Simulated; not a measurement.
**OP (charge -1): composite energy at a relaxed geometry**

Aim: a composite energy at a relaxed geometry, for OP (charge -1), run from a script.

All numbers are computed with an electronic-structure code through its Python package. The levels of theory stand in the script.

## (1) The system

Bond lengths: P1–O2 1.765 Å.

The script holds or builds the structure itself.

## (2) Script

composite_op.py reads:

```python
"""Relax OP(-) cheaply, then refine its energy."""

import itertools

import dft as az
from ase import Atoms
from ase.data import atomic_numbers, covalent_radii
import numpy as np


def main() -> None:
    atoms = Atoms(["P", "O"], positions=[
        (0.0, 0.0, 0.0),
        (0.0, 0.0, 1.765),
    ])
    molecule = az.Crystal.molecule_from_ase(atoms)

    base = (
        molecule.calculation()
        .basis(gaussian="def2-SVP")
        .functional("b3lyp")
        .charge(-1)
        .spin("collinear", total=2)
    )
    symbols = [site.symbol for site in molecule.cartesian_sites]
    start = np.array([site.position_ang for site in molecule.cartesian_sites], dtype=float)
    r = base.relax(force_tolerance=0.01).run().report
    end = np.array(r["positions_ang"])
    # pairs closer than 1.2 times the sum of covalent radii, before or after
    radius = [covalent_radii[atomic_numbers[s]] for s in symbols]
    span = lambda where, i, j: np.linalg.norm(where[i] - where[j])
    bonded = [(i, j) for i, j in itertools.combinations(range(len(symbols)), 2) if min(span(start, i, j), span(end, i, j)) < 1.2 * (radius[i] + radius[j])]
    print("pair        before    after (A)")
    for i, j in bonded:
        print(f"{symbols[i]}{i}-{symbols[j]}{j}".ljust(10), f"{span(start, i, j):8.4f} {span(end, i, j):8.4f}")

    minimum = az.Crystal.molecule()
    for symbol, place in zip(symbols, end):
        minimum = minimum.atom(symbol, place.tolist())
    at_minimum = minimum.calculation().charge(-1).spin("collinear", total=2)
    # MP2 extrapolated to the basis limit, plus the small-basis difference CCSD(T) - MP2
    level = lambda method, basis: at_minimum.basis(gaussian=basis).correlation(method).run().report
    small, large, cluster = level("mp2", "cc-pVDZ"), level("mp2", "cc-pVTZ"), level("ccsd_t", "cc-pVDZ")
    corr = lambda each: (each["free_energy_ev"] - each["reference_energy_ev"]) / 27.211386246
    mp2_limit = (27 * corr(large) - 8 * corr(small)) / 19
    pieces = {"HF / cc-pVTZ": large["reference_energy_ev"] / 27.211386246, "MP2 correlation, DZ-TZ limit": mp2_limit, "CCSD(T) - MP2 / cc-pVDZ": corr(cluster) - corr(small)}
    for name, value in pieces.items():
        print(f"{name:32s} {value:14.6f} Ha")
    print(f"{'sum':32s} {sum(pieces.values()):14.6f} Ha")
    print("T1 diagnostic", round(cluster["correlation"]["coupled_cluster"]["t1_diagnostic"], 4))


if __name__ == "__main__":
    main()
```

## (3) The input behind the calls

The package turns the script's settings into the engine's input (first run):

```yaml
crystal:
  periodic: [false, false, false]
  atoms:
    - { symbol: P, position_ang: [0.0, 0.0, 0.0] }
    - { symbol: O, position_ang: [0.0, 0.0, 1.765] }
basis:
  gaussian:
    orbitals: def2-SVP
hamiltonian:
  xc: b3lyp
magnetization:
  spin_polarized: true
  initial_magnetization: 2.0
total_charge: -1.0
relax:
  f_tol: 0.01
```

## (4) Running it

Launch:

```sh
$ python composite_op.py
```

The program printed:

```text
pair        before    after (A)
P0-O1        1.7650   1.5793
HF / cc-pVTZ                        -415.632470 Ha
MP2 correlation, DZ-TZ limit          -0.395758 Ha
CCSD(T) - MP2 / cc-pVDZ               -0.021133 Ha
sum                                 -416.049361 Ha
T1 diagnostic 0.0231
```

Run time: 6 s. Hardware: 1 thread of Arm Neoverse V1, shared host; peak memory 0.17 GiB.

## (5) The relaxation of run 0, step by step

The steps of the relaxation:

| step | energy from step 1 (eV) | largest force component (eV/Å) |
| --- | --- | --- |
| 1 | 0.0000 | 4.5396 |
| 2 | -0.3502 | 2.9272 |
| 3 | -0.4502 | 2.2002 |
| 4 | -0.5002 | 0.1034 |
| 5 | -0.5004 | 0.0064 |

Step 1 is the start.

Before: Bond lengths: P1–O2 1.765 Å.

After: Bond lengths: P1–O2 1.579 Å.

Run 0 is this relaxation; the runs after it count from 1.

## (6) What each run gave

From the records of these 3 runs:

| run | basis | method | energy (eV) | <S²> | iterations in all | CPU time (s) |
| --- | --- | --- | --- | --- | --- | --- |
| 1 | cc-pVDZ | mp2 | -11315.8156 | 2.03 | 17 | 0.18 |
| 2 | cc-pVTZ | mp2 | -11319.7522 | 2.04 | 16 | 0.38 |
| 3 | cc-pVDZ | ccsd_t | -11316.3907 | 2.03 | 72 | 0.91 |

## (7) What came out

```
        quantity           value
   T1 diagnostic          0.0231
composite energy  -416.049361 Ha
   runs compared               3
```

What this shows: All 3 runs converged (16 to 72 cycles). A T1 diagnostic under about 0.02 supports a single-reference treatment; this one lies above (open shells tolerate somewhat more). Run 0: The relaxation took 4 moves; the largest shift is 0.093 Å. Reading the output:
- The sum leaves out core correlation, relativity, the Hartree-Fock basis error and zero-point energy; a DZ-TZ extrapolation is rough.
- The species is open-shell (spin multiplicity 3).
- b3lyp holds the VWN-RPA fit, as in Gaussian; the form of ORCA and Turbomole is b3lyp5.
- Inner cores stay frozen, so this is valence correlation.
- For Al to Cl the sets with a tight d function, cc-pV(X+d)Z, are usual.
- The spin state was assumed, and another may lie lower.
- An extrapolation from small basis sets is rough.
- Anions want diffuse functions, which this basis lacks.
